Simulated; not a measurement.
## 1T (CdI2-type) SnS₂

The numbers are results of r²SCAN+rVV10 (PAW), not measurements.

Cell: relaxed at this level.

- interlayer binding energy: 16.0 meV/Å²
- layer repeat distance: 5.966 Å
- gap between the layers: 3.036 Å

Spin–orbit coupling is not included.

The computed numbers hold no vibrational or temperature effects.
